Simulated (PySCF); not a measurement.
# How does the HOMO energy change from B97-2/pcSseg-2 to KT3/pcSseg-2?

All runs: PySCF with density fitting, gas phase, non-relativistic, closed shells, each molecule at its own PBE0-D3(BJ)/def2-TZVP geometry. Shieldings use GIAOs. B97-2: 21 % exact exchange; KT3: no exact exchange.

HOMO energy (eV):

```
     molecule  B97-2/pcSseg-2  KT3/pcSseg-2
    CCCC(=O)O           -7.82             ?
     C1COCCO1           -6.70         -5.64
O=S(=O)(Cl)Cl           -9.69         -8.52
  CC(C)C(=O)O           -7.73         -6.54
FB(F)c1ccccc1           -7.46         -6.70
        O=S=O           -9.27         -8.09
    CCC(=O)OC           -7.68         -6.47
```

**Question.** Predict the missing value of `CCCC(=O)O` from the other molecules.

**Answer.** The functional change moves the other 6 molecules by +1.09 eV on average (standard deviation 0.17), which puts `CCCC(=O)O` at -7.82 + 1.09 = -6.73 eV. A straight line through the pairs, y = 0.939x + 0.60, gives -6.74 eV. The run gave -6.60 eV: the mean change misses by 0.13, the line by 0.14 eV.

**Question.** Which of the two rules would one have trusted beforehand?

**Answer.** Leaving out each listed molecule in turn and predicting it from the rest, the mean change misses by 0.148 eV on average and the line by 0.144; so neither has a clear lead.

**Question.** Is the change the same for all, and does it alter the order of the molecules?

**Answer.** Among the 6 molecules with both values given it runs from +0.76 eV for `FB(F)c1ccccc1` to +1.21 eV for `CCC(=O)OC`; `CCCC(=O)O` moves by +1.22 eV, outside this range. The change is of one sign for all of them. Of the 15 pairs among the 6, 2 change order, the widest-spaced at B97-2/pcSseg-2 being `CC(C)C(=O)O` and `FB(F)c1ccccc1`, 0.27 eV apart there.

Neither level serves as a reference here, and other classes of molecule may behave otherwise.

Wall-clock times with 3 to 14 atoms in the input: B97-2/pcSseg-2 NMR shielding (7 runs), 1.8 to 47 s each; KT3/pcSseg-2 NMR shielding (7 runs), 2.9 to 75 s each. They ran on 1 to 2 threads of various AMD EPYC and Intel Xeon processors. The times give a sense of scale, and aren't a controlled comparison. The hosts were shared, so the times are rough.
